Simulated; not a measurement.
Two structures of CH4N2S, closed shell, reached by relaxing down either side of one saddle point (PBE0-D4/def2-TZVP). Energies are electronic, without zero-point energy. Computed with an electronic-structure code (basis: def2-TZVPP and def2-QZVPP); correlated methods freeze the cores. Extrapolation: Hartree–Fock as exp(−7.88 √X), correlation as X^−2.97. First:

H1  (-0.217, -1.871, 0.028)
N2  (-0.067, -1.013, -0.483)
C3  (-0.001, 0.088, 0.330)
S4  (0.030, 1.653, -0.531)
N5  (0.036, -0.015, 1.591)
H6  (-0.610, -0.924, -1.325)
H7  (0.617, 1.207, -1.654)
H8  (0.212, 0.875, 2.044)
(Å)

Second:

H1  (-0.206, -1.189, 1.634)
N2  (-0.233, -1.086, -0.815)
C3  (-0.106, -0.094, -0.040)
S4  (0.071, 1.634, -0.481)
N5  (-0.169, -0.232, 1.319)
H6  (-0.300, -0.820, -1.789)
H7  (0.557, 1.394, -1.707)
H8  (0.385, 0.393, 1.879)
(Å)

Task: Which bonds change from the first to the second?

Result: CH₄N₂S ([NH][C]([NH2])[SH]) → CH₄N₂S ([NH][C]([NH2])[SH]); bonds formed: H1–N5; bonds broken: H1–N2.

Task: Give the saddle point's structure and its height above each. (An estimate is asked for; the value comes from the calculation.)

Result: The calculation gives: 193.0 kJ/mol above the first and 192.6 kJ/mol above the second (CCSD(T) at an estimated basis limit (MP2 extrapolated from triple and quadruple zeta, plus CCSD(T) − MP2 in triple zeta)).
| atom | x (Å) | y (Å) | z (Å) |
| --- | --- | --- | --- |
| H1 | -0.2048 | -1.3489 | 0.7552 |
| N2 | -0.0937 | -1.0326 | -0.5477 |
| C3 | -0.0310 | 0.1174 | 0.0989 |
| S4 | 0.1247 | 1.7349 | -0.5393 |
| N5 | -0.1345 | -0.1665 | 1.3826 |
| H6 | -0.5043 | -1.0873 | -1.4704 |
| H7 | 0.5378 | 1.3671 | -1.7619 |
| H8 | 0.3059 | 0.4160 | 2.0828 |

The T1 diagnostic stays at or below 0.017.

Labels in which every atom is bracketed show which atoms are joined, not bond orders.

For scale, one of the runs: CCSD(T)/def2-TZVPP, 191 basis functions, launched by `dft run in.yaml --threads 2 --pin off --events-out ev --progress --plain --max-ram 4352MiB`. Hardware: 2 CPU threads of an Arm Neoverse V2, shared host. Wall time 64 s; peak host memory 2.1 GiB.
